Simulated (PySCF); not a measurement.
Gas-phase reaction: 4 BF2OH + 3 H2 ⇌ 2 BF3.H2O + H2O2 + 2 BH2F

Method: PySCF energies plus ideal-gas RRHO corrections (1 bar). S°(298 K) at PBE0/def2-TZVP differs from the NASA 1993 table for H2O2 (-8 J/mol/K); whether the harmonic model or the table's entry is off was not settled. † marks an energy on the PBE0/def2-TZVP geometry and frequencies; other levels use their own. MP2 and CCSD(T) freeze the core. All species are closed-shell singlets. No R ln 2 is added for the mirror-image form of H2O2. Adducts (BF3.H2O) have no counterpoise correction, and HF, PBE, BLYP, B3LYP and PBE0 lack dispersion. BF2OH, BF3.H2O, BH2F: computed as isolated molecules; such fragments, hydroxides, amides, oligomers or adducts are transient or little studied in the gas. MP2 isn't extrapolated to the basis-set limit; its ΔH°(298 K) is 840.3 kJ in def2-SVP and 827.6 kJ in def2-TZVPP. CCSD(T) isn't extrapolated to the basis-set limit; its ΔH°(298 K) is 808.2 kJ in def2-SVP and 798.4 kJ in def2-TZVPP. The harmonic model lacks anharmonicity and excited electronic states, which grow with temperature; levels with a mode under 35 cm⁻¹ are left out. Internal rotation in BF2OH, BF3.H2O, H2O2 is treated as a harmonic vibration of one conformer, which makes the entropy rough.

| level | ΔE electronic, kJ | ΔH°(298 K), kJ | ΔS°(298 K), J/K | ΔG°(600 K), kJ |
|---|---|---|---|---|
| BLYP/def2-TZVP† | 775 | 815 | -168 | 918 |
| CCSD(T)/def2-SVP† | 768 | 808 | -168 | 911 |
| MP2/def2-SVP† | 800 | 840 | -168 | 943 |
| MP2/def2-TZVPP† | 787 | 828 | -168 | 931 |
| PBE/def2-TZVP† | 751 | 791 | -168 | 895 |
| PBE0/def2-QZVP† | 755 | 795 | -168 | 898 |
| PBE0/def2-TZVP | 759 | 800 | -168 | 903 |
| r2SCAN/def2-TZVP† | 781 | 821 | -168 | 924 |
| LDA/def2-TZVP† | 739 | 779 | -168 | 882 |
ΔH° is lowest at LDA/def2-TZVP† and highest at MP2/def2-SVP†. No reference value is set beside these.
